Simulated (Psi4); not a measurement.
**HS (SMILES [SH]) at UM06-2X/6-311+G(d,p) (sweep point 8)**

What is the vertical electron affinity of HS at UM06-2X/6-311+G** (sweep point 8)? 

The calculation is run with Psi4 1.11.

2 further runs of the same task are left out: 2 set aside as unsound or not needed.

### 1 Starting point

The species is HS (2 atoms), meant as a doublet with charge 0. SMILES: `[SH]`. Geometry: relaxed at GFN2-xTB.

Bond lengths: S1–H2 1.330 Å.

### 2 A single-point energy at UM06-2X/6-311+G(d,p) (sweep point 8)

Contents of input.inp:

```
memory 1600 MB

molecule {
  0 2
  S      0.568010    -0.185670     0.292090
  H     -0.568010     0.185670    -0.292090
  symmetry c1
}

set reference uks
set puream true
set scf_type pk
set dft_radial_points 99
set dft_spherical_points 590
set maxiter 150

energy("m06-2x/6-311+G**")
```

Run with:

```
psi4 -n 1 input.inp input.out
```

input.out:

```text
[...]
  Running in c1 symmetry.
[...]
  Nuclear repulsion =    6.364600578970911
[...]
  Multiplicity = 2
[...]
  Nalpha       = 9
  Nbeta        = 8
[...]
    Number of basis functions: 36
[...]
   @UKS iter   1:  -398.70922673796071   -2.93011e-01   8.88118e-03 ADIIS/DIIS
[...]
   @UKS iter   8:  -398.72989741331020   -4.99119e-09   2.55428e-07 DIIS
[...]
   @S^2 Observed:                7.529738401E-01
[...]
    Orbital Energies [Eh]
    ---------------------
    Alpha Occupied:
       1A    -89.927318     2A     -8.288734     3A     -6.220818
       4A     -6.208110     5A     -6.202568     6A     -0.827591
       7A     -0.475651     8A     -0.376445     9A     -0.335575
    Alpha Virtual:
      10A      0.031610    11A      0.053888    12A      0.057358
      13A      0.060829    14A      0.086529    15A      0.324143
      16A      0.351208    17A      0.358099    18A      0.399096
      19A      0.586780    20A      0.706430    21A      0.736517
      22A      0.791059    23A      0.792290    24A      0.994685
      25A      1.470652    26A      1.485107    27A      1.647015
[...]
  @UKS Final Energy:  -398.72989741331020
   => Energetics <=
    Nuclear Repulsion Energy =              6.3646005789709115
    One-Electron Energy =                -563.0136147976077154
    Two-Electron Energy =                 170.2293268769450094
    DFT Exchange-Correlation Energy =     -12.3102100716183802
    Empirical Dispersion Energy =           0.0000000000000000
    VV10 Nonlocal Energy =                  0.0000000000000000
    Total Energy =                       -398.7298974133101410
[...]
 Multipole Moments:
 ------------------------------------------------------------------------------------
     Multipole            Electronic (a.u.)      Nuclear  (a.u.)        Total (a.u.)
 ------------------------------------------------------------------------------------
 L = 1.  Multiply by 2.5417464519 to convert [e a0] to [Debye]
 Dipole X            :          0.0000000            0.0000000            0.0000000
 Dipole Y            :         -0.0000000           -0.0000000           -0.0000000
 Dipole Z            :          0.7795897           -1.2079336           -0.4283439
 Magnitude           :                                                    0.4283439
[...]
```

Run time: 4.5 s. Hardware: 1 thread of Intel Xeon Platinum 8488C (Sapphire Rapids), shared host; peak memory 0.47 GiB.

### 3 The singlet anion at the same level

Contents of job.dat:

```
memory 1600 MB

molecule geom {
  -1 1
  S      0.568010    -0.185670     0.292090
  H     -0.568010     0.185670    -0.292090
  symmetry c1
}

set {
  puream               true
  scf_type             pk
  dft_radial_points    99
  dft_spherical_points 590
}

e_tot = energy("m06-2x/6-311+G**")
```

Run with:

```
psi4 -n 1 job.dat job.out
```

job.out:

```text
[...]
  Running in c1 symmetry.
[...]
  Nuclear repulsion =    6.364600578970911
[...]
  Multiplicity = 1
[...]
  Nalpha       = 9
  Nbeta        = 9
[...]
    Number of basis functions: 36
[...]
   @RKS iter   1:  -398.68124424495824   -2.65028e-01   1.47645e-02 ADIIS/DIIS
[...]
   @RKS iter   7:  -398.81465086721619   -2.34393e-08   9.53908e-07 DIIS
[...]
    Orbital Energies [Eh]
    ---------------------
    Doubly Occupied:
       1A    -89.599611     2A     -7.964615     3A     -5.886603
       4A     -5.881807     5A     -5.881807     6A     -0.505499
       7A     -0.181385     8A     -0.038938     9A     -0.038938
[...]
  @RKS Final Energy:  -398.81465086721619
   => Energetics <=
    Nuclear Repulsion Energy =              6.3646005789709115
    One-Electron Energy =                -568.3547691339439325
    Two-Electron Energy =                 175.6084854038615788
    DFT Exchange-Correlation Energy =     -12.4329677161047982
    Empirical Dispersion Energy =           0.0000000000000000
    VV10 Nonlocal Energy =                  0.0000000000000000
    Total Energy =                       -398.8146508672163009
[...]
 Multipole Moments:
 ------------------------------------------------------------------------------------
     Multipole            Electronic (a.u.)      Nuclear  (a.u.)        Total (a.u.)
 ------------------------------------------------------------------------------------
 L = 1.  Multiply by 2.5417464519 to convert [e a0] to [Debye]
 Dipole X            :         -0.0000000            0.0000000           -0.0000000
 Dipole Y            :         -0.0000000           -0.0000000           -0.0000000
 Dipole Z            :          0.8682002           -1.2079336           -0.3397334
 Magnitude           :                                                    0.3397334
[...]
```

It took 3.6 s on 1 thread of Intel Xeon Platinum 8488C (Sapphire Rapids), shared host; peak memory 0.46 GiB.

### 4 Summary of results

Level: UM06-2X/6-311+G** (sweep point 8).

| quantity | value |
| --- | --- |
| doublet HS: total energy | -398.72990 Eh |
| doublet HS: dipole moment | 1.09 D |
| doublet HS: HOMO energy (highest over α and β) | -8.56 eV |
| doublet HS: LUMO energy (lowest over α and β) | -3.62 eV |
| doublet HS: ⟨S²⟩ | 0.753 |
| singlet anion: total energy | -398.81465 Eh |
| singlet anion: HOMO energy | -1.06 eV |
| singlet anion: LUMO energy | 5.49 eV |
| singlet anion: HOMO–LUMO gap (to an unbound level, set by the basis) | 6.55 eV |
| vertical electron affinity (to the singlet anion) | 2.306 eV |

At fixed nuclei the extra electron is bound by 2.31 eV (53 kcal/mol).
